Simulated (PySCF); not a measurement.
**Vertical excitation energies**

Nitroaniline, C6H6N2O2.
Z-matrix (Å and degrees, PBE0-D3(BJ)/def2-SVP geometry), rows numbered from 1:
```
N 
C   1  1.3611
C   2  1.4120  1  120.80
C   3  1.3832  2  120.78  1  -178.77
C   4  1.3941  3  119.57  2     0.00
N   5  1.4534  4  119.56  3  -179.92
O   6  1.2141  5  117.66  4  -179.65
O   6  1.2142  5  117.69  4     0.31
C   5  1.3943  4  120.87  3    -0.01
C   9  1.3832  5  119.58  4    -0.01
H   1  1.0088  2  119.91  3  -169.79
H   1  1.0087  2  119.80  3   -11.38
H   3  1.0928  2  119.44  1     1.10
H   4  1.0902  3  121.57  2  -179.95
H   9  1.0902  5  118.87  4  -179.92
H  10  1.0928  2  119.45  1    -1.17
```

Computed with TDDFT wB97X-D/def2-SVPD, vertical, gas phase, core orbitals frozen in the response in PySCF.

**Question.** What does the calculation give for the low-lying excited states?

**Answer.** 

```json
{"state": "S1", "E (eV)": "4.12", "λ (nm)": "300.6", "ν̃ (cm⁻¹)": "33260", "f": "0.0001", "main configurations (H = HOMO, L = LUMO)": "H-2→L (92%)"}
{"state": "S2", "E (eV)": "4.43", "λ (nm)": "279.6", "ν̃ (cm⁻¹)": "35770", "f": "0.390", "main configurations (H = HOMO, L = LUMO)": "H→L (94%)"}
{"state": "S3", "E (eV)": "4.65", "λ (nm)": "266.4", "ν̃ (cm⁻¹)": "37530", "f": "0.0004", "main configurations (H = HOMO, L = LUMO)": "H-4→L (92%)"}
{"state": "S4", "E (eV)": "4.81", "λ (nm)": "257.5", "ν̃ (cm⁻¹)": "38830", "f": "0.0052", "main configurations (H = HOMO, L = LUMO)": "H→L+1 (63%), H-1→L (33%)"}
{"state": "S5", "E (eV)": "5.59", "λ (nm)": "221.6", "ν̃ (cm⁻¹)": "45120", "f": "0.077", "main configurations (H = HOMO, L = LUMO)": "H-1→L (66%), H→L+1 (32%)"}
{"state": "S6", "E (eV)": "6.25", "λ (nm)": "198.5", "ν̃ (cm⁻¹)": "50380", "f": "0.0007", "main configurations (H = HOMO, L = LUMO)": "H→L+2 (92%)"}
{"state": "S7", "E (eV)": "6.41", "λ (nm)": "193.5", "ν̃ (cm⁻¹)": "51670", "f": "0.0074", "main configurations (H = HOMO, L = LUMO)": "H→L+3 (69%), H-1→L+1 (22%)"}
{"state": "S8", "E (eV)": "6.58", "λ (nm)": "188.4", "ν̃ (cm⁻¹)": "53080", "f": "0.154", "main configurations (H = HOMO, L = LUMO)": "H-3→L (93%)"}
{"state": "S9", "E (eV)": "7.00", "λ (nm)": "177.1", "ν̃ (cm⁻¹)": "56460", "f": "0.562", "main configurations (H = HOMO, L = LUMO)": "H-1→L+1 (72%), H→L+3 (18%)"}
{"state": "S10", "E (eV)": "7.14", "λ (nm)": "173.7", "ν̃ (cm⁻¹)": "57580", "f": "0.0000", "main configurations (H = HOMO, L = LUMO)": "H→L+4 (85%)"}
```

Triplets, Tamm–Dancoff:

```csv
state,E (eV),λ (nm),"main configurations (H = HOMO, L = LUMO)"
T1,3.25,381.2,H→L (87%)
T2,3.62,342.2,"H-3→L (82%), H-3→L+3 (9%)"
T3,3.67,338.1,H-2→L (90%)
T4,4.19,296.2,H→L+1 (97%)
```

The lowest singlet comes at 301 nm (398 kJ/mol) in the ultraviolet; it is dark (f under 0.0005); its leading configuration is HOMO-2→LUMO (92%). The most intense listed level is S9 at 7.00 eV (177 nm, f = 0.562), 2.88 eV above S1. Löwdin shares by element: HOMO carbon 40% or more, nitrogen 26% or more (atoms not listed hold the other 34%); LUMO oxygen 39%, nitrogen 25% or more, carbon 8% or more (atoms not listed hold the other 29%). Orbital energies (eV): HOMO-3 -10.81, HOMO-2 -10.34, HOMO-1 -9.79, HOMO -8.43, LUMO -0.45, LUMO+1 0.93, LUMO+2 1.95. The oscillator strengths of these states sum to 1.197; summed over the whole spectrum of an exact calculation they would give the number of electrons, 72 (Thomas–Reiche–Kuhn). Weighted by f, the mean energy of these states is 6.00 eV. The vertical ionisation energy (ΔSCF) is 8.51 eV, 1.37 eV above S10. Only the lowest 10 singlets were computed, as vertical energies without vibronic structure.

Time and hardware: the TDDFT wB97X-D/def2-SVPD run behind this (16 atoms in its input) took 3.4 min (wall time) on one thread of Arm Neoverse V1, with a peak memory of 1.4 GiB. The host was shared, so the time is rough.
